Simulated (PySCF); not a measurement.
**HBS (SMILES B=S) at NEVPT2(10,9)/STO-3G**

What is the vertical ionisation energy of HBS at NEVPT2(10,9)/STO-3G? The job is set up through a Python script.

The calculation is run with PySCF 2.14.0.

9 further runs of the same task are left out: 9 set aside as unsound or not needed.

### 1 The structure to begin with

HBS: 3 atoms, total charge 0, spin state singlet. As SMILES, `B=S`. Geometry: relaxed at GFN2-xTB.

Bond lengths: B1–S2 1.592 Å, B1–H3 1.144 Å. Angles: S2–B1–H3 179.9°.

### 2 The energy at NEVPT2(10,9)/STO-3G

Input file geometry.xyz:

```xyz
3
BHS
B     -0.041030    -0.016100     0.142540
S      0.395320     0.146510    -1.379660
H     -0.354300    -0.130410     1.237110
```

Input file input.py:

```python
import numpy
from pyscf import gto, scf, mp, mcscf, mrpt

mol = gto.M(
    atom='geometry.xyz',
    max_memory=1860,
    verbose=3,
    basis='sto-3g',
)

myscf = scf.RHF(mol)
myscf.conv_tol = 1e-10
myscf.kernel()
if not myscf.converged:
    myscf = myscf.newton().run(myscf.mo_coeff, myscf.mo_occ)

pt = mp.MP2(scf.addons.convert_to_uhf(myscf)).run()
noons, natorbs = mcscf.addons.make_natural_orbitals(pt)
print('natural occupations', numpy.round(noons[:40], 4))
cas = mcscf.CASSCF(myscf, 9, 10)
cas.fix_spin_(ss=0.0)
cas.natorb = True
cas.kernel(natorbs)
e_pt2 = mrpt.NEVPT(cas).kernel()
e_final = cas.e_tot + e_pt2
print('Final energy', e_final)
```

The run is started by

```console
$ OMP_NUM_THREADS=1 python input.py
```

Output:

```text
converged SCF energy = -418.121282919439
E(UMP2) = -418.224876090463  E_corr = -0.103593171023736
E(SCS-UMP2) = -418.224464960317  E_corr = -0.103182040877551
natural occupations [2.     2.     2.     2.     2.     1.9999 1.9981 1.9889 1.9761 1.9495
 1.9495 0.0526 0.0526 0.0245 0.0082]
CASSCF energy = -418.239216116462
CASCI E = -418.239216116462  E(CI) = -21.6487807849624  S^2 = 0.0000000
Sr    (-1)',   E = -0.00000000000000
Si    (+1)',   E = -0.00030238311088
Sijrs (0)  ,   E = 0.00000000000000
Sijr  (+1) ,   E = -0.00000000000000
Srsi  (-1) ,   E = -0.00000000000000
Srs   (-2) ,   E = 0.00000000000000
Sij   (+2) ,   E = -0.00052775690658
Sir   (0)' ,   E = -0.00000000000000
Nevpt2 Energy = -0.000830140017467
Final energy -418.2400462564797
```

It took 6 s on 1 thread of Arm Neoverse V2, shared host; peak memory 0.14 GiB.

### 3 The doublet cation at the same level

Input file job.py:

```python
import numpy
from pyscf import gto, scf, mp, mcscf, mrpt

molecule = gto.Mole()
molecule.atom = [
    ('B', (-0.041030, -0.016100, 0.142540)),
    ('S', (0.395320, 0.146510, -1.379660)),
    ('H', (-0.354300, -0.130410, 1.237110)),
]
molecule.charge = 1
molecule.spin = 1
molecule.basis = 'sto-3g'
molecule.max_memory = 1860
molecule.verbose = 3
molecule.build()

mf = molecule.ROHF()
mf.conv_tol = 1e-10
mf.kernel()
if not mf.converged:
    mf = mf.newton().run(mf.mo_coeff, mf.mo_occ)

pt = mp.MP2(scf.addons.convert_to_uhf(mf)).run()
noons, natorbs = mcscf.addons.make_natural_orbitals(pt)
print('natural occupations', numpy.round(noons[:40], 4))
cas = mcscf.CASSCF(mf, 9, 9)
cas.fix_spin_(ss=0.75)
cas.natorb = True
cas.kernel(natorbs)
e_pt2 = mrpt.NEVPT(cas).kernel()
energy = cas.e_tot + e_pt2
print('E = %.10f Eh' % energy)
```

The run is started by

```console
$ OMP_NUM_THREADS=1 python job.py
```

Output:

```text
converged SCF energy = -417.845486404775
E(UMP2) = -417.908797825825  E_corr = -0.0633114210493478
E(SCS-UMP2) = -417.910373566851  E_corr = -0.0648871620757005
natural occupations [2.     2.     2.     2.     2.     1.9999 1.9971 1.9881 1.9815 1.9698
 0.992  0.0326 0.0179 0.0135 0.0077]
CASSCF energy = -417.928012825871
CASCI E = -417.928012825871  E(CI) = -21.3286874013251  S^2 = 0.7500000
Sr    (-1)',   E = -0.00000000000000
Si    (+1)',   E = -0.00033882138347
Sijrs (0)  ,   E = 0.00000000000000
Sijr  (+1) ,   E = -0.00000000000000
Srsi  (-1) ,   E = -0.00000000000000
Srs   (-2) ,   E = 0.00000000000000
Sij   (+2) ,   E = -0.00065836025694
Sir   (0)' ,   E = -0.00000000000000
Nevpt2 Energy = -0.000997181640415
E = -417.9290100075 Eh
```

It took 6 s on 1 thread of Arm Neoverse V2, shared host; peak memory 0.14 GiB.

### 4 Results

Level: NEVPT2(10,9)/STO-3G.

| quantity | value |
| --- | --- |
| singlet HBS: total energy | -418.24005 Eh |
| singlet HBS: dipole moment (Hartree–Fock density) | 0.97 D |
| singlet HBS: HOMO energy (Hartree–Fock orbitals) | -7.96 eV |
| singlet HBS: LUMO energy (Hartree–Fock orbitals) | 7.83 eV |
| singlet HBS: HOMO–LUMO gap (Hartree–Fock orbitals) | 15.78 eV |
| doublet cation: total energy | -417.92901 Eh |
| vertical ionisation energy (to the doublet cation) | 8.464 eV |

Removing an electron at fixed nuclei costs 8.46 eV (817 kJ/mol). In a minimal basis such a difference can be off by several eV, whatever the method.
